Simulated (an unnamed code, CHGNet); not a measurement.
Formation enthalpy of Al2CdS4 (I-4, No. 82) at several levels of theory

No measured value is used here.

```
level (code)            value (eV/atom)
----------------------  ---------------
CHGNet-r²SCAN (CHGNet)           -1.181
LDA (unnamed code)                     -0.998
PBE (unnamed code)                     -0.983
PBEsol (unnamed code)                  -0.968
```

Each level is taken at its own relaxed cell. The unnamed code's density-functional and Hartree–Fock values are scalar-relativistic unless marked +SOC, with PAW data made under PBE.

Machine-learned potentials (CHGNet-r²SCAN) are trained on DFT data, which may include these solids.

The unnamed code is a program for electronic structure.
